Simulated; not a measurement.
# As2H⁺, triplet: the ladder up to UCCSDT(Q)

Geometry: that of the As2H, doublet, kept fixed.

```yaml
atoms:
  - { symbol: As, position_ang: [0.0000, -0.0354, 1.1025] }
  - { symbol: As, position_ang: [0.0000, 0.0154, -1.1193] }
  - { symbol: H, position_ang: [0.0000, 1.4920, 1.2500] }
```

Basis cc-pVDZ. Only valence electrons are correlated (noble-gas cores and the filled d shells of p-block atoms frozen), which leaves 10 electrons in 31 orbitals. R marks a restricted (for open shells ROHF) determinant, U an unrestricted one. Active spaces: valence = (10e, 9o) chosen from the atoms' valence shells. No spin–orbit coupling is included, and no scalar relativity.

Full CI isn't at hand for all of this; UCCSDT(Q) serves as the reference, and is uncertain by the last step of the cluster series or more. The frozen core follows each run's orbitals, which can shift R against U totals by a few meV for light atoms and by up to 0.1 eV past Ca.

The UHF ⟨S²⟩ is 2.015, the T1 diagnostic (RCCSD) is 0.0231 and the largest doubles amplitude (RCCSD) is 0.052. The T1 diagnostic (UCCSD) is 0.0202.

| level | E − E(UCCSDT(Q)) (kJ/mol) | wall time |
| --- | --- | --- |
| UHF | 510.1 | – |
| UMP2 | 110.8 | – |
| UCCSD | 21.2 | – |
| UCCSD(T) | 4.5 | 24 s |
| UCCSDT | 1.1 | – |

Run but not shown, since their state, orbitals or frozen core can't be matched to the reference's or they repeat it: RHF, RMP2, CISD, RCCSD, RCCSD(T), BCCD(T), RCCSDT, RCCSDT(Q), CASSCF (valence space), NEVPT2 (valence space), NEVPT4(SD) (valence space), MRCISD (valence space), MRCISD+Q (valence space).

Times hold each run's SCF and search for its determinant on a shared host, so for small cases they say little of a method's own cost; they ran on 1 thread of Arm Neoverse V1.

Natural occupations of CASSCF (valence space) about the gap: 1.990 1.980 1.963 1.949 1.005 0.990 0.050 0.041 0.032; effectively unpaired electrons, Σ n²(2−n)², 2.04.
